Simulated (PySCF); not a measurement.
# Mayer bond orders and bond lengths

Species: C₅H₈O.
SMILES with atom numbers: `[CH2:1]1[CH2:2][C@@H:3]2[O:4][C@@H:5]2[CH2:6]1` (hydrogens: H7, H8 on C1; H9, H10 on C2; H11 on C3; H12 on C5; H13, H14 on C6)

Geometry (GFN2-xTB, Å), atoms numbered from 1 in this order:
```xyz
14
C5H8O angstrom
C      0.6812   -0.9643    0.1943
C      1.1140    0.4998    0.3731
C     -0.1941    1.2609    0.3236
O     -1.2314    0.7000    1.0788
C     -1.2155    0.4139   -0.2922
C     -0.5967   -0.9190   -0.6586
H      0.4427   -1.3870    1.1698
H      1.4610   -1.5690   -0.2647
H      1.7444    0.8326   -0.4534
H      1.6503    0.6560    1.3080
H     -0.1918    2.3409    0.2418
H     -2.0413    0.8072   -0.8723
H     -0.3645   -0.9157   -1.7249
H     -1.2589   -1.7568   -0.4454
```

Bond orders from the PBE0/pcSseg-1 density (PySCF). Geometry: GFN2-xTB, one conformer, isolated molecule.

Task: How far do the computed orders between heavy atoms stray from the drawn ones?

Result: The largest departure is 0.078, at C3–O4 (drawn single, 0.922) and O4–C5 (drawn single, 0.922).

Task: Give the Mayer order of every bond, beside its length.

Result: 
| bond | drawn as | length (Å) | Mayer order |
| --- | --- | --- | --- |
| C1–C2 | single | 1.537 | 1.015 |
| C2–C3 | single | 1.514 | 1.008 |
| C3–O4 | single | 1.400 | 0.922 |
| O4–C5 | single | 1.401 | 0.922 |
| C5–C6 | single | 1.514 | 1.008 |
| C6–C1 | single | 1.537 | 1.015 |
| C5–C3 | single | 1.463 | 0.976 |
| C1–H7 | single | 1.090 | 0.950 |
| C1–H8 | single | 1.088 | 0.959 |
| C2–H9 | single | 1.091 | 0.945 |
| C2–H10 | single | 1.089 | 0.949 |
| C3–H11 | single | 1.083 | 0.969 |
| C5–H12 | single | 1.083 | 0.969 |
| C6–H13 | single | 1.091 | 0.945 |
| C6–H14 | single | 1.089 | 0.949 |

By pair of heavy elements: C–C: lowest C5–C3 (0.976, 1.463 Å), highest C1–C2 and C6–C1 (1.015, 1.537 Å); in 4 of the 10 pairs the longer bond (by over 0.003 Å) has the higher order (by 0.02 or more). C–O: all 2 within 0.02 of one another (0.922 to 0.922). Bonds named together lie within 0.004.

Task: Sum the orders of all bonds at each heavy atom with more than one neighbour and set the sums beside the valence in the SMILES.

Result: C1 3.939 (drawn 4), C2 3.917 (drawn 4), C3 3.875 (drawn 4), O4 1.844 (drawn 2), C5 3.875 (drawn 4), C6 3.917 (drawn 4). Orders between atoms that aren't bonded are not in these sums.

For a closed shell the Mayer order of atoms A and B is Σ (PS)μν (PS)νμ over the basis functions μ on A and ν on B, with P the density and S the overlap matrix.

Time and hardware: the PBE0/pcSseg-1 NMR shielding run behind this (14 atoms in its input) took 10 s of wall time on one thread (processor not recorded).
